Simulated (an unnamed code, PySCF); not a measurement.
Complex: H2O (SMILES O) (first 3 atoms) with ClF (SMILES FCl); geometry from B3LYP-D3(BJ)/def2-TZVP, rigid monomers moved along the line of their centres of mass till O1···Cl5 is 2.20 Å.
(charge 0, multiplicity 1):
```xyz
5

O     -0.32912     0.46415     0.02711
H     -0.71489    -0.33334    -0.35451
H      0.54676     0.55023    -0.36768
F      0.34902    -0.44964     3.73015
Cl     0.04566    -0.03976     2.13985
```

Interaction energies are E(AB) − E(A) − E(B) at the monomers' geometry in the complex; basis-set methods are counterpoise corrected. Rows marked so take none.

Cores are frozen in the correlated methods. CBS: X⁻³ extrapolation of the correlation energy, Hartree–Fock from the larger set. Rows in 6-31G* carry no dispersion term and start afresh at each structure (6-31G* with six Cartesian d functions).

Run with the unnamed code with Gaussian orbitals; PySCF for 6-31G* rows, the dispersion terms. Values without a source in brackets are computed.

| level | interaction energy (kJ/mol) |
|---|---|
| HF/6-31G* (no counterpoise) | 0.7 |
| HF/aug-cc-pV(Q+d)Z | 7.5 |
| PBE-D3(BJ)/def2-TZVPPD | -31.6 |
| BP86/6-31G* (no counterpoise) | -35.1 |
| r2SCAN/def2-TZVPPD | -31.0 |
| B3LYP/6-31G* (no counterpoise) | -26.9 |
| MP2/aug-cc-pV(Q+d)Z | -16.6 |
| SCS-MP2/aug-cc-pV(Q+d)Z | [?] |
| MP2/CBS(aug-cc-pV(T+d)Z, aug-cc-pV(Q+d)Z) + ΔCCSD(T)/aug-cc-pV(T+d)Z | [?] |

Task: Fill in the missing entries.

Result: 
- SCS-MP2/aug-cc-pV(Q+d)Z, interaction energy (kJ/mol): -9.0
- MP2/CBS(aug-cc-pV(T+d)Z, aug-cc-pV(Q+d)Z) + ΔCCSD(T)/aug-cc-pV(T+d)Z, interaction energy (kJ/mol): -12.8
